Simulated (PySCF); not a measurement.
# quartet CH4N at 6 levels

Wanted: a comparison of 6 runs (U-r2SCAN/def2-TZVP, U-revPBE/def2-TZVP, UPBE/def2-TZVP, UPBE0/def2-TZVP, USVWN5/def2-TZVP, UTPSS/def2-TZVP) of quartet CH4N. 

The calculation is run with PySCF 2.14.0.

1 further run of the same task is left out (set aside as unsound or not needed). Runs told in other sessions of the task aren't counted.

## (1) Starting point

CH4N: 6 atoms, total charge 0, spin state quartet. SMILES of the parent species: `[CH2]N`. The coordinates come from a PBE0-D4/def2-TZVP relaxation. This is one conformer, not always the lowest. That shape belongs to the parent species and isn't relaxed for this state.

Bond lengths: C1–N2 1.386 Å, C1–H3 1.082 Å, C1–H4 1.082 Å, N2–H5 1.008 Å, N2–H6 1.008 Å. Angles: C1–N2–H5 115.5°, C1–N2–H6 115.5°, N2–C1–H3 116.9°, N2–C1–H4 116.8°, H5–N2–H6 111.4°, H3–C1–H4 118.6°.

## (2) A single-point energy at U-r2SCAN/def2-TZVP (run 1)

The input, geometry.xyz:

```xyz
6

C     -0.319900    -0.571400    -0.195400
N      0.368400     0.544400     0.254100
H     -1.285500    -0.763000     0.252600
H      0.275200    -1.412900    -0.523600
H      1.200400     0.778600    -0.264400
H     -0.196500     1.360300     0.430400
```

The input, input.py:

```python
from pyscf import gto, dft

molecule = gto.Mole()
molecule.atom = 'geometry.xyz'
molecule.basis = 'def2-tzvp'
molecule.charge = 0
molecule.max_memory = 1860
molecule.spin = 3
molecule.verbose = 3
molecule.build()

mf = dft.UKS(molecule, xc='r2scan')
mf.grids.level = 5
mf.conv_tol = 1e-10
mf.kernel()
if not mf.converged:
    mf = mf.newton().run(mf.mo_coeff, mf.mo_occ)

etot = mf.e_tot
print(f'total energy: {etot:.8f} hartree')
```

Run with:

```bash
OMP_NUM_THREADS=1 python input.py
```

Log:

```text
WARN: HOMO 0.0182424538716504 >= LUMO -0.370019559910851

WARN: HOMO -0.0553737450641059 >= LUMO -0.331360189444212

WARN: HOMO -0.0447092701106229 >= LUMO -0.292313084865661

WARN: HOMO -0.0477806048670431 >= LUMO -0.295505255693179

WARN: HOMO -0.047804031700533 >= LUMO -0.293809960910558

WARN: HOMO -0.0477317471455443 >= LUMO -0.294173787304281

WARN: HOMO -0.0476489366352872 >= LUMO -0.293862255923997

WARN: HOMO -0.0476758443693868 >= LUMO -0.293918109330185

WARN: HOMO -0.0476701705519034 >= LUMO -0.293910833621844

WARN: HOMO -0.0476713825095629 >= LUMO -0.293910419411738

WARN: HOMO -0.0476719405289607 >= LUMO -0.293910650767849

WARN: HOMO -0.0476718740544086 >= LUMO -0.293910797119423

converged SCF energy = -94.9096946223839  <S^2> = 3.7597683  2S+1 = 4.0048812
total energy: -94.90969462 hartree
```

Wall time 45 s (1 thread of Arm Neoverse V1, shared host); peak memory 0.48 GiB.

## (3) A single-point energy at U-revPBE/def2-TZVP (run 2)

The input, input.py:

```python
from pyscf import gto, dft

mol = gto.Mole()
mol.atom = [
    ('C', (-0.319900, -0.571400, -0.195400)),
    ('N', (0.368400, 0.544400, 0.254100)),
    ('H', (-1.285500, -0.763000, 0.252600)),
    ('H', (0.275200, -1.412900, -0.523600)),
    ('H', (1.200400, 0.778600, -0.264400)),
    ('H', (-0.196500, 1.360300, 0.430400)),
]
mol.spin = 3
mol.max_memory = 1860
mol.charge = 0
mol.basis = 'def2-tzvp'
mol.verbose = 4
mol.build()

mf = dft.UKS(mol)
mf.xc = 'revpbe'
mf.conv_tol = 1e-10
mf.grids.level = 5
mf.kernel()
if not mf.converged:
    mf = mf.newton().run(mf.mo_coeff, mf.mo_occ)

e_tot = mf.e_tot
print('E(%s) = %.9f' % ('REVPBE', e_tot))
```

Run with:

```bash
OMP_NUM_THREADS=1 python input.py
```

Log:

```text
PySCF version 2.14.0

[... 63 lines left out ...]
[... the frontier-level lines of each cycle are left out ...]
[... 11 lines left out ...]
[... 11 lines left out ...]
[... 11 lines left out ...]
[... 1 line left out ...]
cycle= 8 E= -94.9340914790647  delta_E= -1.44e-08  |g|= 6.34e-05  |ddm|= 0.00131


cycle= 9 E= -94.9340914814465  delta_E= -2.38e-09  |g|= 1.05e-05  |ddm|= 0.000425


cycle= 10 E= -94.9340914815056  delta_E= -5.9e-11  |g|= 3.59e-06  |ddm|= 8.99e-05


Extra cycle  E= -94.9340914814952  delta_E= 1.03e-11  |g|= 4.88e-06  |ddm|= 0.000121
converged SCF energy = -94.9340914814952  <S^2> = 3.7555716  2S+1 = 4.0027848
E(REVPBE) = -94.934091481
```

Wall time 16 s (1 thread of Arm Neoverse V1, shared host); peak memory 0.42 GiB.

Runs 3 to 4 aren't shown in full; the table further down has their settings and results.

## (4) A single-point energy at USVWN5/def2-TZVP (run 5)

The input, job.py:

```python
from pyscf import gto, dft

molecule = gto.Mole()
molecule.atom = '''
C     -0.319900    -0.571400    -0.195400
N      0.368400     0.544400     0.254100
H     -1.285500    -0.763000     0.252600
H      0.275200    -1.412900    -0.523600
H      1.200400     0.778600    -0.264400
H     -0.196500     1.360300     0.430400
'''
molecule.charge = 0
molecule.spin = 3
molecule.verbose = 3
molecule.basis = 'def2-tzvp'
molecule.max_memory = 1860
molecule.build()

calc0 = dft.UKS(molecule)
calc0.xc = 'svwn'
calc0.conv_tol = 1e-10
calc0.grids.level = 5
calc0.kernel()
if not calc0.converged:
    calc0 = calc0.newton().run(calc0.mo_coeff, calc0.mo_occ)

e_final = calc0.e_tot
print('E(%s) = %.9f' % ('SVWN5', e_final))
```

Run with:

```bash
OMP_NUM_THREADS=1 python job.py
```

Log:

```text
WARN: HOMO -0.00461588859548812 >= LUMO -0.361772819329772

WARN: HOMO -0.0561166395977573 >= LUMO -0.360509828382842

WARN: HOMO -0.0407066483386345 >= LUMO -0.340227311734697

WARN: HOMO -0.0471971438361898 >= LUMO -0.357242502130372

WARN: HOMO -0.0463306914619785 >= LUMO -0.350029588977012

WARN: HOMO -0.0471752265067806 >= LUMO -0.353386530178405

WARN: HOMO -0.0474267526392218 >= LUMO -0.353350434742435

WARN: HOMO -0.0474169693761297 >= LUMO -0.353384738379741

WARN: HOMO -0.047429038769188 >= LUMO -0.3533875033289

WARN: HOMO -0.0474254813147468 >= LUMO -0.353389046232039

WARN: HOMO -0.0474271076530286 >= LUMO -0.353390339803653

WARN: HOMO -0.0474270808318593 >= LUMO -0.353390139413317

converged SCF energy = -94.1050270924511  <S^2> = 3.7531439  2S+1 = 4.0015716
E(SVWN5) = -94.105027092
```

Run time: 13 s. Hardware: 1 thread of Arm Neoverse V1, shared host; peak memory 0.29 GiB.

## (5) A single-point energy at UTPSS/def2-TZVP (run 6)

The input, calc.py:

```python
from pyscf import gto, dft

system = gto.M(
    atom='''
C     -0.604523    -1.079790    -0.369252
N      0.696175     1.028767     0.480179
H     -2.429243    -1.441861     0.477345
H      0.520053    -2.669994    -0.989461
H      2.268427     1.471341    -0.499644
H     -0.371331     2.570594     0.813338
''',
    basis='def2-tzvp',
    verbose=4,
    charge=0,
    max_memory=1860,
    spin=3,
    unit='bohr',
)

ks = dft.UKS(system)
ks.xc = 'tpss'
ks.conv_tol = 1e-10
ks.grids.level = 5
ks.kernel()
if not ks.converged:
    ks = ks.newton().run(ks.mo_coeff, ks.mo_occ)

e_final = ks.e_tot
print(f'total energy: {e_final:.8f} hartree')
```

Run with:

```bash
OMP_NUM_THREADS=1 python calc.py
```

Log:

```text
PySCF version 2.14.0

[... 56 lines left out ...]
[... the frontier-level lines of each cycle are left out ...]
[... 11 lines left out ...]
[... 11 lines left out ...]
[... 11 lines left out ...]
[... 11 lines left out ...]
[... 1 line left out ...]
cycle= 9 E= -94.9773880183279  delta_E= -2.53e-09  |g|= 1.54e-05  |ddm|= 0.000431


cycle= 10 E= -94.9773880184709  delta_E= -1.43e-10  |g|= 3.77e-06  |ddm|= 7.68e-05


cycle= 11 E= -94.9773880184801  delta_E= -9.15e-12  |g|= 1.72e-06  |ddm|= 4.83e-05


Extra cycle  E= -94.9773880184782  delta_E= 1.88e-12  |g|= 2.43e-06  |ddm|= 6.52e-05
converged SCF energy = -94.9773880184782  <S^2> = 3.7567726  2S+1 = 4.0033849
total energy: -94.97738802 hartree
```

Wall time 46 s (1 thread of Arm Neoverse V1, shared host); peak memory 0.48 GiB.

## (6) The series

```
run               level  energy (Eh)  dipole moment (D)  HOMO energy (eV)   ⟨S²⟩  wall time
  1  U-r2SCAN/def2-TZVP   -94.909695               2.69             -1.30  3.760       45 s
  2  U-revPBE/def2-TZVP   -94.934091               2.52             -1.17  3.756       16 s
  3      UPBE/def2-TZVP   -94.834157               2.43             -1.20  3.755       16 s
  4     UPBE0/def2-TZVP   -94.847472               2.60             -1.80  3.757       18 s
  5    USVWN5/def2-TZVP   -94.105027               2.21             -1.29  3.753       13 s
  6     UTPSS/def2-TZVP   -94.977388               2.62             -1.17  3.757       46 s
```

## (7) What came out

```
                                 quantity         value
                      run 6: total energy  -94.97739 Eh
                     run 6: dipole moment        2.62 D
run 6: HOMO energy (highest over α and β)      -1.17 eV
                              run 6: ⟨S²⟩         3.757
```

The dipole moment (its size) runs from 2.21 D (USVWN5/def2-TZVP) to 2.69 D (U-r2SCAN/def2-TZVP). Totals of different functionals can't be ranked against each other. All runs together took 2.6 min, the longest 46 s.
